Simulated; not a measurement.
Harmonic frequencies (cm⁻¹) at PBE0-D4/def2-TZVP from the program: 798, 1675, 1675, 3611, 3704, 3704.

Task: Which molecule is it?
A. `C[O-]`
B. `F[C-](F)F`
C. `[SiH3+]`
D. `[OH3+]`

Result: D.

Wall-clock times of runs on species here: PBE0-D4/def2-TZVP vibrational analysis (2 runs), 2 to 3.5 s each. They ran on 2 threads of AMD EPYC 7R13 (where recorded). Some shared hosts; development build.
